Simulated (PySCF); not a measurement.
# UB3LYP/STO-6G run of C2H3 (SMILES [CH]=C)

What is the energy change on altering one bond length of C2H3 at UB3LYP/STO-6G? Input form: a Python script.

The results are computed with PySCF 2.14.0.

8 further runs of the same task are left out: 8 set aside as unsound or not needed.

## 1. The system as given

C2H3: 5 atoms, total charge 0, spin state doublet. SMILES: `[CH]=C`. The shape is that of a GFN2-xTB optimisation.

Bond lengths: C1–C2 1.288 Å, C1–H3 1.065 Å, C2–H4 1.094 Å, C2–H5 1.082 Å. Angles: C1–C2–H4 124.3°, C1–C2–H5 122.2°, C2–C1–H3 139.3°, H4–C2–H5 113.5°.

## 2. A single-point energy at UB3LYP/STO-6G

Contents of geometry.xyz:

```xyz
5

C      0.488520    -0.426400     0.565940
C     -0.135750     0.376760    -0.223760
H      0.488770    -1.456780     0.834720
H     -0.941450     0.075310    -0.899950
H      0.099910     1.431120    -0.276960
```

Contents of run.py:

```python
from pyscf import gto, dft

system = gto.M(
    atom='geometry.xyz',
    spin=1,
    max_memory=1860,
    verbose=3,
    charge=0,
    basis='sto-6g',
)

mf = dft.UKS(system, xc='b3lyp')
mf.grids.level = 5
mf.conv_tol = 1e-10
mf.kernel()
if not mf.converged:
    mf = mf.newton().run(mf.mo_coeff, mf.mo_occ)

etot = mf.e_tot
print('E(%s) = %.9f' % ('B3LYP', etot))
```

Run with:

```
$ OMP_NUM_THREADS=1 python run.py
```

Standard output:

```text
converged SCF energy = -77.6863809370738  <S^2> = 0.76650665  2S+1 = 2.0164391
E(B3LYP) = -77.686380937
```

It took 3.3 s on 1 thread of Arm Neoverse V2, shared host; peak memory 0.18 GiB.

## 3. The distorted shape, same level

Contents of input.py:

```python
from pyscf import gto, dft

mol = gto.Mole()
mol.atom = '''
C    0.064335  -2.324232   0.661699
C   -0.559935  -1.521072  -0.128001
H    0.064585  -3.354612   0.930479
H   -1.365635  -1.822522  -0.804191
H    0.099910   1.431120  -0.276960
'''
mol.spin = 1
mol.basis = 'sto-6g'
mol.max_memory = 1860
mol.charge = 0
mol.verbose = 3
mol.build()

ks = dft.UKS(mol, xc='b3lyp')
ks.conv_tol = 1e-10
ks.grids.level = 5
ks.kernel()
if not ks.converged:
    ks = ks.newton().run(ks.mo_coeff, ks.mo_occ)

energy = ks.e_tot
print(f'total energy: {energy:.8f} hartree')
```

Run with:

```
$ OMP_NUM_THREADS=1 python input.py
```

Standard output:

```text
converged SCF energy = -77.5109327881826  <S^2> = 0.76368474  2S+1 = 2.0136382
total energy: -77.51093279 hartree
```

Run time: 4.2 s. Hardware: 1 thread of Arm Neoverse V2, shared host; peak memory 0.18 GiB.

## 4. Outcome

Level: UB3LYP/STO-6G.

| quantity | value |
| --- | --- |
| first shape: total energy | -77.68638 Eh |
| first shape: dipole moment | 0.38 D |
| first shape: HOMO energy (highest over α and β) | -4.72 eV |
| first shape: LUMO energy (lowest over α and β) | 0.86 eV |
| first shape: ⟨S²⟩ | 0.767 |
| distorted shape: total energy | -77.51093 Eh |
| distorted shape: dipole moment | 1.03 D |
| distorted shape: HOMO energy (highest over α and β) | -5.47 eV |
| distorted shape: LUMO energy (lowest over α and β) | 0.13 eV |
| distorted shape: ⟨S²⟩ | 0.764 |
| energy change with the C2–H5 bond stretched from 1.082 to 3.029 Å | 4.774 eV |

In words: With the C2–H5 bond stretched from 1.082 to 3.029 Å the energy rises by 4.77 eV (461 kJ/mol). The first shape isn't relaxed at this level, so the change isn't measured from a minimum. The minimal basis adds a large error of its own. Mulliken charges (first shape) run from -0.20 on C2 to +0.09 on H3; they depend strongly on the basis.
